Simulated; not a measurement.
Pulling on the B1–H2 bond in BH (multiplicity 1 held). Energies count from the point at 1.233 Å.


U- levels take the lowest unrestricted solution at each point, which mixes spins at long bonds.

Cores are frozen in the correlated methods.

Run with an electronic-structure code (Gaussian orbitals). Each number belongs to the level named beside it.

**Question.** What is the computed energy at R = 4.932 Å (U-PBE/cc-pVTZ)?

**Answer.** 81.3 kcal/mol

Doubts at one or more of the structures used: a spin-contaminated determinant (U-PBE/cc-pVTZ).

The program is a quantum-chemistry and plane-wave code.
